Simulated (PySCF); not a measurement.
## Deuteron quadrupole couplings in N-ethylacetamide

Compound: N-ethylacetamide, C4H9NO.
Structure used (PBE0-D3(BJ)/def2-SVP), in Å, numbered top down from 1:
```
atom  x, y, z in Å
C1     2.1278   -0.2755    0.5371
C2     1.2487    0.4843   -0.4440
N3    -0.0837   -0.0580   -0.5603
C4    -1.1436    0.4819    0.1050
C5    -2.4452   -0.2751   -0.0393
O6    -1.0503    1.4875    0.7812
H7     1.6752   -0.2719    1.5400
H8     2.2694   -1.3237    0.2285
H9     3.1225    0.1901    0.6107
H10    1.1230    1.5241   -0.1095
H11    1.7150    0.5104   -1.4431
H12   -0.2144   -0.9292   -1.0562
H13   -2.5916   -0.9067    0.8508
H14   -3.2691    0.4491   -0.0682
H15   -2.4837   -0.9147   -0.9327
```

Level: PBE0/pcSseg-1 (PySCF, non-relativistic); Q(2H) = 0.00286 b; rigid geometry, the same for H and D, with no vibrational averaging.

Question: Rank these positions by the coupling χzz of a deuteron there, largest first.
A. H15 (methyl hydrogen)
B. H12 (amide N–H hydrogen)
C. H11 (methylene hydrogen)

Answer: B (270 kHz), A (197 kHz), C (189 kHz).

Q: Give the electric field gradient Vzz (the principal value of largest size), its asymmetry and the 2H coupling at each hydrogen.

A: 
| atom | bonded to | bond length (Å) | Vzz (au) | η | χzz (kHz) |
| --- | --- | --- | --- | --- | --- |
| H7 | C1 | 1.100 | 0.2902 | 0.02 | 195 |
| H8 | C1 | 1.102 | 0.2903 | 0.03 | 195 |
| H9 | C1 | 1.101 | 0.2919 | 0.03 | 196 |
| H10 | C2 | 1.100 | 0.2767 | 0.06 | 186 |
| H11 | C2 | 1.103 | 0.2817 | 0.06 | 189 |
| H12 | N3 | 1.011 | 0.4018 | 0.20 | 270 |
| H13 | C5 | 1.101 | 0.2908 | 0.02 | 195 |
| H14 | C5 | 1.097 | 0.2947 | 0.02 | 198 |
| H15 | C5 | 1.099 | 0.2928 | 0.05 | 197 |

Q: Average by the element that carries the hydrogen.

A: on C: 194 kHz over 8 positions, mean bond length 1.100 Å; on N: 270 kHz over 1 position, mean bond length 1.011 Å.

Q: Give the 2H NMR doublet splittings at H8 for a magnetic field along the z, y and x axes of the gradient: 3χ/2, 3χ(1 + η)/4, 3χ(1 − η)/4.

A: With |χ| = 195.1 kHz and η = 0.031: 293, 151 and 142 kHz, to first order and without motion.

Isolated species at its PBE0-D3(BJ)/def2-SVP geometry (one conformer only). With a basis this small, the couplings can be 20 % off.

The PBE0/pcSseg-1 NMR shielding run behind this (15 atoms in its input) needed 15 s (wall time) on one thread (processor not recorded).
